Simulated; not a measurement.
PbCl₂ (Pnma, No. 62), treated with r²SCAN (plane waves, PAW).

Run with plane-wave cutoff 560 eV, 8×6×4 k mesh (along the axes of the cell as run), Fermi–Dirac smearing 0.01 eV, scalar-relativistic PAW data made under PBE.

Results at a series of volumes:

```json
[
 {"V (Å³/atom)": "25.632", "E − E_lowest (meV/atom)": "4.06", "P (GPa)": "1.278"},
 {"V (Å³/atom)": "26.166", "E − E_lowest (meV/atom)": "0.98", "P (GPa)": "0.590"},
 {"V (Å³/atom)": "26.700", "E − E_lowest (meV/atom)": "0.00", "P (GPa)": "0.015"},
 {"V (Å³/atom)": "27.234", "E − E_lowest (meV/atom)": "0.78", "P (GPa)": "-0.464"},
 {"V (Å³/atom)": "27.769", "E − E_lowest (meV/atom)": "2.98", "P (GPa)": "-0.845"}
]
```

Question: Estimate the bulk modulus from the pressures at 26.166 and 27.234 Å³/atom, and compare it with a fit to all energies.

Answer: B = −V dP/dV. Between V = 26.166 and 27.234 Å³/atom, dP/dV = (-0.464 − (0.590))/(27.234 − 26.166) = -0.987 GPa per Å³/atom; at the midpoint 26.700 Å³/atom this gives B ≈ 26.3 GPa. The third-order Birch–Murnaghan fit gives V0 = 26.714 Å³/atom, B0 = 26.0 GPa, B′ = 8.7, which lies 1 % below that estimate.

Shape and atoms are relaxed at each volume.

Note: the bulk modulus comes from volumes at which shape and atoms were relaxed.

Spin–orbit coupling is not included; it can shift volumes and moduli of such heavy elements.

The computed numbers hold no vibrational or temperature effects.

Computing time: roughly 50 core-minutes.
